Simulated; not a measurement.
## Ligand exchange: C2H2 + Mg(CH3)(NH2) → C2H3N + MgH(CH3)

Species: C2H2 `C#C`, singlet; Mg(CH3)(NH2), singlet; C2H3N `C#CN`, singlet; MgH(CH3), singlet. The partners trade H for NH2: C–H and Mg–NH2 bonds give way to C–NH2 and Mg–H.

Shapes, held fixed at every level: PBE0-D4/def2-TZVP. Programs: an electronic-structure code. Electronic energies: no zero-point or thermal term.

Q: Estimate ΔE of this reaction.

A: The highest level, CCSD(T)/def2-TZVPP, gives ΔE = +119.0 kJ/mol; the levels span +93.2 to +125.3. The column of differences is taken from that level and isn't an error. No measured value is set beside it here. Correlated rows may include outer-core shells of Mg, which these sets cover unevenly. Core time is wall time times threads, on shared x86 and Arm servers, and rough.

| level | kind | ΔE (kJ/mol) | less CCSD(T)/def2-TZVPP | core time (sum over the molecules) |
| --- | --- | --- | --- | --- |
| B3LYP-D4/def2-TZVPP | global hybrid | +103.0 | -16.0 | 11 s |
| BHLYP-D4/def2-TZVPP | global hybrid | +104.3 | -14.7 | 9.1 s |
| PBE0-D4/def2-TZVPP | global hybrid | +93.2 | -25.8 | 9.5 s |
| wB97X-V/def2-TZVPP | range-separated hybrid | +103.3 | -15.7 | 26 s |
| B2PLYP/def2-TZVPP | double hybrid | +114.2 | -4.8 | 14 s |
| MP2/def2-TZVPP | perturbation theory | +125.3 | +6.3 | – |
| CCSD(T)/def2-SVP | coupled cluster or CI | +104.0 | -15.0 | 6.7 s |
| CCSD(T)/def2-TZVPP | coupled cluster or CI | +119.0 | 0.0 | 1.9 min |

Cost: 31 timed runs behind this (inputs of 4 to 8 atoms) took 0.25 to 47 s of wall time each (median 1 s), on 2 to 4 threads of Arm Neoverse V1 (where recorded). Of these: CCSD(T)/def2-SVP single point (4 runs, 4 to 8 atoms), 0.25 to 2.1 s each; PBE0-D4/def2-TZVP vibrational analysis (3 runs, 4 to 6 atoms), 6 to 15 s each. This isn't a like-for-like benchmark. Some hosts were shared, and the program was a development build.
